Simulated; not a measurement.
**Nudged elastic band run: CH$_{5}$B**

Input:

```yaml
crystal:
  periodic: [false, false, false]
  atoms:
    - { symbol: B, position_ang: [-0.246435, -0.851237, 0.04411] }
    - { symbol: C, position_ang: [0.13917, 0.652276, 0.015527] }
    - { symbol: H, position_ang: [0.316419, -1.623229, 0.788488] }
    - { symbol: H, position_ang: [-1.062304, -1.300044, -0.730368] }
    - { symbol: H, position_ang: [0.56871, 1.051441, 0.946452] }
    - { symbol: H, position_ang: [0.970232, 0.667087, -0.725466] }
    - { symbol: H, position_ang: [-0.624592, 1.335606, -0.384343] }
basis:
  gaussian: { orbitals: def2-SVP }
hamiltonian:
  xc: r2scan
  dispersion: d4
neb:
  order_check: false
  images: 8
  f_tol: 0.05
  max_iterations: 60
  climbing: false
  final_atoms:
    - { symbol: B, position_ang: [-0.24740014, -0.85106799, 0.03518116] }
    - { symbol: C, position_ang: [0.1312964, 0.64906089, -0.08971263] }
    - { symbol: H, position_ang: [-0.92782293, -1.2470164, 0.95557272] }
    - { symbol: H, position_ang: [0.1940293, -1.67031456, -0.73997551] }
    - { symbol: H, position_ang: [1.06843834, 0.70436525, 0.50914555] }
    - { symbol: H, position_ang: [0.40674361, 0.98869349, -1.09927278] }
    - { symbol: H, position_ang: [-0.56408458, 1.35817931, 0.3834615] }
  initial_path:
    images:
      - { positions_ang: [[-0.246435, -0.851237, 0.04411], [0.13917, 0.652276, 0.015527], [0.316419, -1.623229, 0.788488], [-1.062304, -1.300044, -0.730368], [0.56871, 1.051441, 0.946452], [0.970232, 0.667087, -0.725466], [-0.624592, 1.335606, -0.384343]] }
      - { positions_ang: [[-0.24076271, -0.86334765, 0.0506442], [0.14805767, 0.65256249, 0.00529308], [0.24359166, -1.60100038, 0.82398793], [-0.99837056, -1.30818324, -0.7543402], [0.60304751, 1.02793213, 0.92978182], [0.94332645, 0.69509243, -0.76643546], [-0.63769002, 1.32884422, -0.33453137]] }
      - { positions_ang: [[-0.23509042, -0.87545831, 0.0571784], [0.15694533, 0.65284899, -0.00494083], [0.17076432, -1.57877176, 0.85948786], [-0.93443713, -1.31632248, -0.77831241], [0.63738503, 1.00442325, 0.91311165], [0.9164209, 0.72309787, -0.80740493], [-0.65078803, 1.32208244, -0.28471975]] }
      - { positions_ang: [[-0.22941813, -0.88756896, 0.06371261], [0.165833, 0.65313548, -0.01517475], [0.09793698, -1.55654315, 0.89498779], [-0.87050369, -1.32446172, -0.80228461], [0.67172254, 0.98091438, 0.89644147], [0.88951535, 0.7511033, -0.84837439], [-0.66388605, 1.31532066, -0.23490812]] }
      - { positions_ang: [[-0.22374584, -0.89967961, 0.07024681], [0.17472067, 0.65342198, -0.02540866], [0.02510964, -1.53431453, 0.93048772], [-0.80657025, -1.33260096, -0.82625681], [0.70606006, 0.9574055, 0.8797713], [0.86260979, 0.77910874, -0.88934385], [-0.67698407, 1.30855889, -0.18509649]] }
      - { positions_ang: [[-0.22385307, -0.89966083, 0.06925471], [0.17384582, 0.65306474, -0.03710196], [-0.11313947, -1.49251313, 0.94905269], [-0.66697766, -1.37374213, -0.82732431], [0.76158543, 0.91884153, 0.83118169], [0.79999997, 0.81484279, -0.93087794], [-0.67026102, 1.31106703, -0.09978488]] }
      - { positions_ang: [[-0.22973984, -0.88751262, 0.06073633], [0.16320847, 0.65206378, -0.05025463], [-0.31681033, -1.43113895, 0.95068269], [-0.45172592, -1.44788524, -0.80548711], [0.83829865, 0.86522246, 0.75067265], [0.70168588, 0.85830547, -0.97297665], [-0.64371691, 1.3228451, 0.02102671]] }
      - { positions_ang: [[-0.23562661, -0.87536441, 0.05221794], [0.15257111, 0.65106282, -0.06340729], [-0.5204812, -1.36976477, 0.9523127], [-0.23647418, -1.52202835, -0.78364991], [0.91501188, 0.81160339, 0.67016362], [0.60337179, 0.90176814, -1.01507536], [-0.6171728, 1.33462317, 0.14183831]] }
      - { positions_ang: [[-0.24151337, -0.8632162, 0.04369955], [0.14193376, 0.65006186, -0.07655996], [-0.72415206, -1.30839059, 0.95394271], [-0.02122244, -1.59617145, -0.76181271], [0.99172511, 0.75798432, 0.58965458], [0.5050577, 0.94523082, -1.05717407], [-0.59062869, 1.34640124, 0.26264991]] }
      - { positions_ang: [[-0.24740014, -0.85106799, 0.03518116], [0.1312964, 0.64906089, -0.08971263], [-0.92782293, -1.2470164, 0.95557272], [0.1940293, -1.67031456, -0.73997551], [1.06843834, 0.70436525, 0.50914555], [0.40674361, 0.98869349, -1.09927278], [-0.56408458, 1.35817931, 0.3834615]] }
```

Launched with:

```bash
$ dft run input.yaml --threads 1 --pin off --max-ram 2048MiB --backend cpu --events-out ev --progress --plain --runs-dir out
```

Output, in part (warnings, iteration lines, the closing report on the highest movable image, with atoms numbered from 0):

```
NEB end point (image 0): max|allowed force component| = 7.710e-3 eV/Å (the criterion of neb.relax_end_points is 1.000e-2)
NEB end point (image 9): max|allowed force component| = 9.242e-4 eV/Å (the criterion of neb.relax_end_points is 1.000e-2)
NEB iter   1: max|band force component| = 5.940e0 eV/Å  barrier→ = 0.9608 eV  barrier← = 0.9608 eV  Δτ_max = 0.1945 Å  (228 SCF iters)
NEB iter   2: max|band force component| = 1.629e0 eV/Å  barrier→ = 0.1411 eV  barrier← = 0.1411 eV  Δτ_max = 0.1850 Å  (201 SCF iters)
NEB iter   3: max|band force component| = 2.080e0 eV/Å  barrier→ = 0.2362 eV  barrier← = 0.2362 eV  Δτ_max = 0.0993 Å  (204 SCF iters)
NEB iter   4: max|band force component| = 7.183e-1 eV/Å  barrier→ = 0.0385 eV  barrier← = 0.0385 eV  Δτ_max = 0.0570 Å  (209 SCF iters)
NEB iter   5: max|band force component| = 8.642e-2 eV/Å  barrier→ = 0.0107 eV  barrier← = 0.0107 eV  Δτ_max = 0.0076 Å  (206 SCF iters)
NEB iter   6: max|band force component| = 2.650e-2 eV/Å  barrier→ = 0.0102 eV  barrier← = 0.0103 eV  Δτ_max = 0.0000 Å  (383 SCF iters)
Total energy: -1791.49912225 eV, -65.8363784210 hartree
Atom 0 at    -0.231008    -0.861005     0.024533 Å, force     0.017070     0.022891    -0.006392 eV/Å
Atom 1 at     0.193889     0.632009    -0.083504 Å, force    -0.023078     0.007668    -0.019383 eV/Å
Atom 2 at    -0.675566    -1.280288     1.070202 Å, force    -0.005952    -0.001223     0.013896 eV/Å
Atom 3 at    -0.126701    -1.636019    -0.898909 Å, force     0.000752    -0.018578    -0.007919 eV/Å
Atom 4 at     0.987593     0.824413     0.664104 Å, force     0.003423    -0.010451     0.008532 eV/Å
Atom 5 at     0.549802     0.968913    -1.067316 Å, force     0.000925     0.000319     0.006475 eV/Å
Atom 6 at    -0.636807     1.283877     0.245291 Å, force     0.006860    -0.000627     0.004792 eV/Å
Dipole moment:     0.042823     0.163156     0.017141 e Å
```

It converged. Beside the main top the profile has a ripple of under 15 meV (maxima at images 2, 7), which may be a very shallow well or noise. No image climbed, so the highest image needn't sit at the top of the path.

Final band (atoms are numbered from 1 in the order of the input):

| image | path coordinate (Å) | energy (kcal/mol) | dihedral H4–B1–C2–H7 (°) |
| --- | --- | --- | --- |
| 0 | 0.00 | 0.0 | 26 |
| 1 | 0.28 | 0.1 | 39 |
| 2 | 0.55 | 0.2 | 53 |
| 3 | 0.83 | 0.2 | 66 |
| 4 | 1.11 | 0.0 | 80 |
| 5 | 1.38 | 0.0 | 96 |
| 6 | 1.66 | 0.2 | 112 |
| 7 | 1.94 | 0.2 | 128 |
| 8 | 2.22 | 0.1 | 144 |
| 9 | 2.49 | 0.0 | 158 |

Time of the run: 50 s on 1 thread of AMD EPYC 9R14 (Zen 4) (shared host), peak memory 0.2 GiB.
